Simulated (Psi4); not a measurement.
# OH (SMILES [OH]): UM06-2X/def2-TZVP (sweep point 8)

Aim: the vertical doublet–quartet gap of OH at UM06-2X/def2-TZVP (sweep point 8), from 2 runs. 

Program for the calculation: Psi4 1.11.

2 further runs of the same task are left out: 2 set aside as unsound or not needed.

### Step 1. The molecule

OH has 2 atoms, charge 0, and is taken as a doublet. As SMILES, `[OH]`. The coordinates come from a GFN2-xTB relaxation.

Bond lengths: O1–H2 0.963 Å.

### Step 2. The energy at UM06-2X/def2-TZVP (sweep point 8)

File calc.py:

```python
import psi4

psi4.set_memory('1600 MB')
psi4.set_num_threads(1)
psi4.core.set_output_file('ho.out', False)

m = psi4.geometry("""
0 2
O      0.411770    -0.131830     0.212430
H     -0.411770     0.131830    -0.212430
units angstrom
symmetry c1
""")

psi4.set_options({
    'basis': 'def2-TZVP',
    'reference': 'uks',
    'puream': True,
    'scf_type': 'pk',
    'dft_radial_points': 99,
    'dft_spherical_points': 590,
    'maxiter': 100,
})

e = psi4.energy("m06-2x")
print('E =', round(e, 9))
```

Command:

```
$ python calc.py
```

ho.out:

```text
[...]
  Running in c1 symmetry.
[...]
  Nuclear repulsion =    4.394007617076014
[...]
  Multiplicity = 2
[...]
  Nalpha       = 5
  Nbeta        = 4
[...]
    Number of basis functions: 37
[...]
   @UKS iter   1:   -75.70208886863772   -4.85144e-01   7.36989e-03 ADIIS/DIIS
[...]
   @UKS iter   8:   -75.73193820956340   -2.83647e-09   1.52836e-07 DIIS
[...]
   @S^2 Observed:                7.526561741E-01
[...]
    Orbital Energies [Eh]
    ---------------------
    Alpha Occupied:
       1A    -19.693066     2A     -1.146893     3A     -0.565960
       4A     -0.503568     5A     -0.440196
    Alpha Virtual:
       6A      0.061677     7A      0.428335     8A      0.460374
       9A      0.467567    10A      0.473462    11A      0.599711
      12A      1.244905    13A      1.267814    14A      1.481396
      15A      1.484831    16A      1.618741    17A      2.090414
      18A      2.110204    19A      2.154860    20A      2.553442
      21A      2.589922    22A      2.604960    23A      2.702942
      24A      3.689992    25A      5.083233    26A      5.084065
[...]
  @UKS Final Energy:   -75.73193820956340
   => Energetics <=
    Nuclear Repulsion Energy =              4.3940076170760136
    One-Electron Energy =                -112.7079389748060692
    Two-Electron Energy =                  36.8289658176049315
    DFT Exchange-Correlation Energy =      -4.2469726694382768
    Empirical Dispersion Energy =           0.0000000000000000
    VV10 Nonlocal Energy =                  0.0000000000000000
    Total Energy =                        -75.7319382095634097
[...]
 Multipole Moments:
 ------------------------------------------------------------------------------------
     Multipole            Electronic (a.u.)      Nuclear  (a.u.)        Total (a.u.)
 ------------------------------------------------------------------------------------
 L = 1.  Multiply by 2.5417464519 to convert [e a0] to [Debye]
 Dipole X            :         -0.0000000            0.0000000           -0.0000000
 Dipole Y            :         -0.0000000            0.0000000           -0.0000000
 Dipole Z            :          0.1456121           -0.8493960           -0.7037838
 Magnitude           :                                                    0.7037838
[...]
```

The script printed:

```text
E = -75.73193821
```

Wall time 3.6 s (1 thread of Intel Xeon 6975P-C (Granite Rapids), shared host); peak memory 0.51 GiB.

### Step 3. The quartet

File ho.py:

```python
import psi4

psi4.set_memory(1600000000)
psi4.set_num_threads(1)
psi4.core.set_output_file('output.dat', False)

molecule = psi4.geometry("""
0 4
O      0.411770    -0.131830     0.212430
H     -0.411770     0.131830    -0.212430
units angstrom
symmetry c1
""")

psi4.set_options({
    'reference': 'uks',
    'puream': True,
    'scf_type': 'pk',
    'dft_radial_points': 99,
    'dft_spherical_points': 590,
    'maxiter': 100,
})

energy_value, wavefunction = psi4.energy("m06-2x/def2-TZVP", return_wfn=True)
print(f'm06-2x/def2-TZVP energy: {energy_value:.10f} Eh')
for k, v in sorted(psi4.core.scalar_variables().items()):
    print(f'{k:45s} {v:18.10f}')
```

Command:

```
$ python ho.py
```

output.dat:

```text
[...]
  Running in c1 symmetry.
[...]
  Nuclear repulsion =    4.394007617076014
[...]
  Multiplicity = 4
[...]
  Nalpha       = 6
  Nbeta        = 3
[...]
    Number of basis functions: 37
[...]
   @UKS iter   1:   -75.41158988665283   -1.94645e-01   5.66355e-03 ADIIS/DIIS
[...]
   @UKS iter   7:   -75.43291471815004   -7.96773e-09   4.31962e-07 DIIS
[...]
   @S^2 Observed:                3.753887312E+00
[...]
    Orbital Energies [Eh]
    ---------------------
    Alpha Occupied:
       1A    -19.944805     2A     -1.378546     3A     -0.768829
       4A     -0.719162     5A     -0.719162     6A     -0.116900
    Alpha Virtual:
       7A      0.338104     8A      0.349931     9A      0.349931
      10A      0.359241    11A      0.519241    12A      1.135068
      13A      1.135068    14A      1.304473    15A      1.304473
      16A      1.499250    17A      1.961912    18A      1.961912
      19A      2.023417    20A      2.373579    21A      2.373579
      22A      2.413316    23A      2.523066    24A      3.511352
      25A      4.871625    26A      4.871625    27A      4.876161
[...]
  @UKS Final Energy:   -75.43291471815004
   => Energetics <=
    Nuclear Repulsion Energy =              4.3940076170760136
    One-Electron Energy =                -110.7980026634737243
    Two-Electron Energy =                  35.1401368907455591
    DFT Exchange-Correlation Energy =      -4.1690565624979046
    Empirical Dispersion Energy =           0.0000000000000000
    VV10 Nonlocal Energy =                  0.0000000000000000
    Total Energy =                        -75.4329147181500446
[...]
 Multipole Moments:
 ------------------------------------------------------------------------------------
     Multipole            Electronic (a.u.)      Nuclear  (a.u.)        Total (a.u.)
 ------------------------------------------------------------------------------------
 L = 1.  Multiply by 2.5417464519 to convert [e a0] to [Debye]
 Dipole X            :          0.0000000            0.0000000            0.0000000
 Dipole Y            :         -0.0000000            0.0000000           -0.0000000
 Dipole Z            :          2.0431109           -0.8493960            1.1937149
 Magnitude           :                                                    1.1937149
[...]
```

Standard output:

```text
m06-2x/def2-TZVP energy: -75.4329147182 Eh
CURRENT ENERGY                                    -75.4329147182
CURRENT REFERENCE ENERGY                          -75.4329147182
DD SOLVATION ENERGY                                 0.0000000000
DFT FUNCTIONAL TOTAL ENERGY                       -75.4329147182
DFT TOTAL ENERGY                                  -75.4329147182
DFT VV10 ENERGY                                     0.0000000000
DFT XC ENERGY                                      -4.1690565625
GRID ELECTRONS ALPHA                                5.9999999991
GRID ELECTRONS BETA                                 2.9999999991
GRID ELECTRONS TOTAL                                8.9999999981
NUCLEAR REPULSION ENERGY                            4.3940076171
ONE-ELECTRON ENERGY                              -110.7980026635
PCM POLARIZATION ENERGY                             0.0000000000
PE ENERGY                                           0.0000000000
SCF ITERATION ENERGY                              -75.4329147182
SCF ITERATIONS                                      7.0000000000
SCF TOTAL ENERGY                                  -75.4329147182
TWO-ELECTRON ENERGY                                35.1401368907
XC GRID RADIAL POINTS                              99.0000000000
XC GRID SPHERICAL POINTS                          590.0000000000
XC GRID TOTAL POINTS                           113600.0000000000
```

Run time: 3.3 s. Hardware: 1 thread of Intel Xeon 6975P-C (Granite Rapids), shared host; peak memory 0.5 GiB.

### Step 4. Summary of results

Level: UM06-2X/def2-TZVP (sweep point 8).

```
                                        quantity         value
                           doublet: total energy  -75.73194 Eh
                          doublet: dipole moment        1.79 D
     doublet: HOMO energy (highest over α and β)     -11.01 eV
      doublet: LUMO energy (lowest over α and β)      -2.66 eV
                                   doublet: ⟨S²⟩         0.753
                           quartet: total energy  -75.43291 Eh
                          quartet: dipole moment        3.03 D
     quartet: HOMO energy (highest over α and β)      -3.18 eV
                                   quartet: ⟨S²⟩         3.754
vertical energy of the quartet above the doublet      8.137 eV
```

At this shape the quartet lies 8.14 eV (785 kJ/mol) above the doublet.
